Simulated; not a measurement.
# Smallest direct gap on the k points sampled of Na4MgGe2Se6 (C2, No. 5; structure not from a measured cell) at several levels of theory

No measured value is used here.

```json
[
 {"level (code)": "LDA", "value (eV)": "1.88"},
 {"level (code)": "PBEsol+SOC", "value (eV)": "1.86"},
 {"level (code)": "HSE06", "value (eV)": "[?]"},
 {"level (code)": "PBE0", "value (eV)": "3.51"}
]
```

**Question.** Fill in the missing entries.

**Answer.** 
- HSE06, value (eV): 2.84

Computed values are for a static lattice. Levels without +SOC have no spin–orbit coupling; where heavier elements are present it shifts gaps, mostly down, and can invert bands.  Values are at the PBEsol cell. Cutoffs and k meshes differ between the levels. The program's density-functional and Hartree–Fock values are scalar-relativistic unless marked +SOC, with PAW data made under PBE.
